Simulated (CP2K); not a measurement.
# One shape, several levels: doublet C2H4ClF+

We compute a comparison of 3 runs (AM1, GFN2-xTB, PM6) of doublet C2H4ClF+. 

Program for the calculation: CP2K 2026.2.

5 further runs of the same task are left out: 4 that didn't finish, 1 set aside as unsound or not needed.

## (1) The molecule

C2H4ClF+ has 8 atoms, charge +1, and is taken as a doublet. As SMILES of the parent species, `FCCCl`. The shape is that of a PBE0-D4/def2-TZVP optimisation. This is one conformer, not always the lowest. That shape belongs to the parent species and isn't relaxed for this state.

Bond lengths: F1–C2 1.375 Å, C2–C3 1.501 Å, C3–Cl4 1.778 Å, C2–H5 1.093 Å, C2–H6 1.096 Å, C3–H7 1.090 Å, C3–H8 1.091 Å. Some angles: F1–C2–C3 110.9°, C2–C3–Cl4 112.2°, F1–C2–H5 108.3°, F1–C2–H6 108.0°, C3–C2–H5 111.2°, C3–C2–H6 109.0°, C2–C3–H7 110.7°, C2–C3–H8 109.7°, Cl4–C3–H7 107.4°, Cl4–C3–H8 107.5°.

## (2) A single-point energy at AM1 (run 1)

run.inp

```
&GLOBAL
  PROJECT_NAME run
  RUN_TYPE ENERGY
  PRINT_LEVEL MEDIUM
&END

&FORCE_EVAL
  METHOD Quickstep
  &DFT
    CHARGE 1
    MULTIPLICITY 2
    UKS T
    &QS
      METHOD AM1
      EPS_DEFAULT 1.0E-10
      &SE
        &COULOMB
          CUTOFF [angstrom] 50
          RC_RANGE [angstrom] 0
        &END
        &EXCHANGE
          CUTOFF [angstrom] 50
          RC_RANGE [angstrom] 0
        &END
      &END
    &END
    &POISSON
      PERIODIC NONE
      POISSON_SOLVER ANALYTIC
    &END
    &SCF
      SCF_GUESS ATOMIC
      EPS_SCF 1.0E-06
      MAX_SCF 40
      &OT
        MINIMIZER CG
        PRECONDITIONER FULL_SINGLE_INVERSE
      &END
      &OUTER_SCF
        EPS_SCF 1.0E-06
        MAX_SCF 10
      &END
    &END
    &PRINT
      &MOMENTS
        PERIODIC F
        REFERENCE COM
        MAX_MOMENT 1
      &END
      &MO_CUBES
        NLUMO 3
        NHOMO -1
        WRITE_CUBE F
      &END
      &HIRSHFELD OFF
      &END
    &END
  &END
  # atoms, cell and kinds
  &SUBSYS
    # vacuum box
    &CELL
      ABC 12.6 12.9 12.7
      PERIODIC NONE
    &END
    &COORD
      F     -1.336980     0.498150     1.030500
      C     -0.143560     0.671020     0.368890
      C      0.300450    -0.609920    -0.275720
      Cl    -0.759330    -1.087620    -1.620890
      H     -0.273910     1.462220    -0.374180
      H      0.609620     0.981160     1.102570
      H      0.296790    -1.425630     0.446820
      H      1.306920    -0.489380    -0.677980
    &END
    &TOPOLOGY
      &CENTER_COORDINATES
      &END
    &END
  &END
&END
```

Command:

```sh
$ OMP_NUM_THREADS=1 cp2k.psmp -i run.inp -o run.out
```

What it wrote:

```text
CP2K| version string:                                       CP2K version 2026.2
[...]
 GLOBAL| Method name                                                        CP2K
[...]
 GLOBAL| Run type                                                         ENERGY
[...]
                             - Atoms:                                          8
[...]
                             - Spherical basis functions:                     20
[...]
 Number of electrons:                                                         13
[...]
     1 OT CG       0.80E-01    0.0     0.23933230       -37.3080344731 -3.73E+01
[...]
    23 OT CG       0.42E+00    0.0     0.00000079       -42.6113753242 -1.21E-10
  *** SCF run converged in    23 steps ***
  Core-core repulsion energy [eV]:                           1664.63935852359532
  Core Hamiltonian energy [eV]:                             -1846.94684006083207
  Two-electron integral energy [eV]:                        -1954.41401812998515
  Electronic energy [eV]:                                   -2824.15384912582476
  Total energy [eV]:                                        -1159.51449060222944
  Atomic reference energy [eV]:                              1167.64099103944591
  Heat of formation [kcal/mol]:                               187.40156688617085
[...]
 SE_DIPOLE| Moment [Debye]         -3.33150072       1.72838342       2.59346446
 SE_DIPOLE| Derivative [a.u.]       0.00000000       0.00000000       0.00000000
 *** WARNING in qs_scf_post_se.F:140 :: Printing of MO cube files not ***
 *** implemented for Semi-Empirical method.                           ***
 ENERGY| Total FORCE_EVAL ( QS ) energy [hartree]            -42.611375324186483
[...]
```

Run time: 2.3 s. Hardware: 1 thread of Arm Neoverse V1, shared host.

## (3) A single-point energy at GFN2-xTB (run 2)

molecule.pdb

```
HETATM    1 F    MOL A   1      -1.337   0.498   1.030  1.00  0.00           F
HETATM    2 C    MOL A   1      -0.144   0.671   0.369  1.00  0.00           C
HETATM    3 C    MOL A   1       0.300  -0.610  -0.276  1.00  0.00           C
HETATM    4 Cl   MOL A   1      -0.759  -1.088  -1.621  1.00  0.00          CL
HETATM    5 H    MOL A   1      -0.274   1.462  -0.374  1.00  0.00           H
HETATM    6 H    MOL A   1       0.610   0.981   1.103  1.00  0.00           H
HETATM    7 H    MOL A   1       0.297  -1.426   0.447  1.00  0.00           H
HETATM    8 H    MOL A   1       1.307  -0.489  -0.678  1.00  0.00           H
END
```

molecule.inp

```
&FORCE_EVAL
    METHOD QS
    &DFT
        CHARGE 1
        MULTIPLICITY 2
        SPIN_POLARIZED T
        &QS
            METHOD XTB
            EPS_DEFAULT 1.0E-10
            &XTB
                GFN_TYPE TBLITE
                &TBLITE
                    METHOD GFN2
                &END TBLITE
                CHECK_ATOMIC_CHARGES F
            &END XTB
        &END QS
        &POISSON
            PERIODIC NONE
            POISSON_SOLVER ANALYTIC
        &END POISSON
        # SCF settings
        &SCF
            SCF_GUESS ATOMIC
            EPS_SCF 1.0E-07
            MAX_SCF 150
            ADDED_MOS 4
            &DIAGONALIZATION
                ALGORITHM STANDARD
            &END DIAGONALIZATION
            &MIXING
                METHOD DIRECT_P_MIXING
                ALPHA 0.4
            &END MIXING
            &SMEAR ON
                METHOD FERMI_DIRAC
                ELECTRONIC_TEMPERATURE [K] 300
                FIXED_MAGNETIC_MOMENT 1.0
            &END SMEAR
        &END SCF
        &PRINT
            &MOMENTS
                PERIODIC F
                REFERENCE COM
                MAX_MOMENT 1
            &END MOMENTS
            &MO ON
                ENERGIES T
                OCCUPATION_NUMBERS T
                NDIGITS 6
                &EACH
                    QS_SCF 0
                &END EACH
                ADD_LAST NUMERIC
            &END MO
            &HIRSHFELD OFF
            &END HIRSHFELD
        &END PRINT
    &END DFT
    # atoms, cell and kinds
    &SUBSYS
        # vacuum box
        &CELL
            ABC 12.6 12.9 12.7
            PERIODIC NONE
        &END CELL
        &TOPOLOGY
            COORD_FILE_NAME molecule.pdb
            COORD_FILE_FORMAT PDB
            CONN_FILE_FORMAT OFF
            &CENTER_COORDINATES
            &END CENTER_COORDINATES
        &END TOPOLOGY
    &END SUBSYS
&END FORCE_EVAL
&GLOBAL
    PROJECT molecule
    RUN_TYPE ENERGY
    PRINT_LEVEL MEDIUM
&END GLOBAL
```

Command:

```sh
$ OMP_NUM_THREADS=1 cp2k.psmp molecule.inp > molecule.out
```

What it wrote:

```text
CP2K| version string:                                       CP2K version 2026.2
[...]
 GLOBAL| Method name                                                        CP2K
[...]
 GLOBAL| Run type                                                         ENERGY
[...]
                             - Atoms:                                          8
[...]
                             - Spherical basis functions:                     25
[...]
 Number of electrons:                                                         13
[...]
  *** SCF run converged in    28 steps ***
[...]
  Fermi energy:                                                -0.55820646469049
[...]
 TB_DIPOLE| Moment [Debye]          4.15167595       0.29046305      -0.06595384
 TB_DIPOLE| Derivative [a.u.]       0.00000000       0.00000000       0.00000000
[...]
 ENERGY| Total FORCE_EVAL ( QS ) energy [hartree]            -15.045681358677806
[...]
```

It took 0.36 s on 1 thread of Arm Neoverse V1, shared host.

## (4) A single-point energy at PM6 (run 3)

mol.inp

```
&GLOBAL
    PROJECT_NAME mol
    RUN_TYPE ENERGY
    PRINT_LEVEL MEDIUM
&END

&FORCE_EVAL
    METHOD QUICKSTEP
    &DFT
        CHARGE 1
        MULTIPLICITY 2
        SPIN_POLARIZED T
        &QS
            METHOD PM6
            EPS_DEFAULT 1.0E-10
            &SE
                &COULOMB
                    CUTOFF [angstrom] 50
                    RC_RANGE [angstrom] 0
                &END
                &EXCHANGE
                    CUTOFF [angstrom] 50
                    RC_RANGE [angstrom] 0
                &END
            &END
        &END
        &POISSON
            PERIODIC NONE
            POISSON_SOLVER ANALYTIC
        &END
        &SCF
            SCF_GUESS ATOMIC
            EPS_SCF 1.0E-07
            MAX_SCF 150
            ADDED_MOS 2
            &DIAGONALIZATION
                ALGORITHM STANDARD
            &END
            &MIXING
                METHOD DIRECT_P_MIXING
                ALPHA 0.4
            &END
        &END
        &PRINT
            &MOMENTS
                PERIODIC F
                REFERENCE COM
                MAX_MOMENT 1
            &END
            &MO ON
                ENERGIES T
                OCCUPATION_NUMBERS T
                NDIGITS 6
                &EACH
                    QS_SCF 0
                &END
                ADD_LAST NUMERIC
            &END
            &HIRSHFELD OFF
            &END
        &END
    &END
    &SUBSYS
        &CELL
            ABC [angstrom] 18.6 18.9 18.7
            PERIODIC NONE
        &END
        &COORD
            F      7.978050     9.929855    10.639660
            C      9.171470    10.102725     9.978050
            C      9.615480     8.821785     9.333440
            Cl     8.555700     8.344085     7.988270
            H      9.041120    10.893925     9.234980
            H      9.924650    10.412865    10.711730
            H      9.611820     8.006075    10.055980
            H     10.621950     8.942325     8.931180
        &END
    &END
&END
```

Command:

```sh
$ OMP_NUM_THREADS=1 cp2k.psmp -i mol.inp > mol.out 2>&1
```

What it wrote:

```text
CP2K| version string:                                       CP2K version 2026.2
[...]
 GLOBAL| Method name                                                        CP2K
[...]
 GLOBAL| Run type                                                         ENERGY
[...]
                             - Atoms:                                          8
[...]
                             - Spherical basis functions:                     25
[...]
 Number of electrons:                                                         13
[...]
     1 P_Mix/Diag. 0.40E+00    0.0     0.33156070       -33.0211817761 -3.30E+01
[...]
    54 DIIS/Diag.  0.13E-07    0.0     0.00000008       -37.2880422977 -5.68E-14
  *** SCF run converged in    54 steps ***
  Core-core repulsion energy [eV]:                           1650.77085142756937
  Core Hamiltonian energy [eV]:                             -1619.82360005133182
  Two-electron integral energy [eV]:                        -2091.21296719690781
  Electronic energy [eV]:                                   -2665.43008364978596
  Total energy [eV]:                                        -1014.65923222221659
  Atomic reference energy [eV]:                              1022.39263303944585
  Heat of formation [kcal/mol]:                               178.33647357852726
[...]
 SE_DIPOLE| Moment [Debye]         -2.57632096       2.10813357       3.36334767
 SE_DIPOLE| Derivative [a.u.]       0.00000000       0.00000000       0.00000000
 ENERGY| Total FORCE_EVAL ( QS ) energy [hartree]            -37.288042297699796
[...]
```

Wall time 0.42 s (1 thread of Arm Neoverse V1, shared host).

## (5) The series

| run | level | SCF convergence threshold | iteration cap | energy (Eh) | heat of formation (kcal/mol) | wall time |
| --- | --- | --- | --- | --- | --- | --- |
| 1 | AM1 | 1e-06 | 40 | -42.611375 | 187.4 | 2.3 s |
| 2 | GFN2-xTB | 1e-07 | 150 | -15.045681 | – | 0.36 s |
| 3 | PM6 | 1e-07 | 150 | -37.288042 | 178.3 | 0.42 s |

## (6) What came out

```
                                 quantity           value
                      run 3: total energy    -37.28804 Eh
run 3: HOMO energy (highest over α and β)       -17.44 eV
 run 3: LUMO energy (lowest over α and β)       -10.36 eV
                 run 3: heat of formation  178.3 kcal/mol
```

Force-field and semi-empirical energies have zeros of their own, so their totals don't compare. All runs together took 3 s, the longest 2.3 s.
